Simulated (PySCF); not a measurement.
## gamma-butyrolactone: proton affinities at several levels

Structure: `O=C1CCCO1` (C4H6O2). Non-hydrogen atoms are numbered in `[O:1]=[C:2]1[CH2:3][CH2:4][CH2:5][O:6]1`. These are map numbers, not IUPAC locants.

All levels share the PBE0-D3(BJ)/def2-SVP structures and the PBE0-D3(BJ)/def2-SVP thermal terms; only the single-point energies (PySCF) change. Values are proton affinities (298 K, kJ/mol).

Measured (NIST Chemistry WebBook): proton affinity (−ΔH) 840 kJ/mol.

```jsonl
{"level": "r2SCAN-D3(BJ)/def2-SV(P) (grid 3)", "O1": "820", "O6": "743", "time": "33 s"}
{"level": "TPSS/def2-TZVP (grid 3, guess 1e, max cycle 100, fallback True)", "O1": "848", "O6": "775", "time": "3.3 min"}
{"level": "PBE0/def2-SVP (grid 2, conv 1e-10, max cycle 100)", "O1": "851", "O6": "761", "time": "15 s"}
{"level": "ωB97X-D3(BJ)/def2-TZVP", "O1": "851", "O6": "766", "time": "–"}
```

Times are wall times for all single points of a level on 1 thread of Arm Neoverse V1, a shared host; the dash marks the run that also made the structures. TPSS, r2SCAN ran on a slower path of this set-up, which computes the density-fitting integrals anew in every SCF cycle while the other levels store them. So the times needn't show the usual order of cost, and those levels read slower than they are.

The widest spread is that of O6: 32 kJ/mol, from 743 to 775.
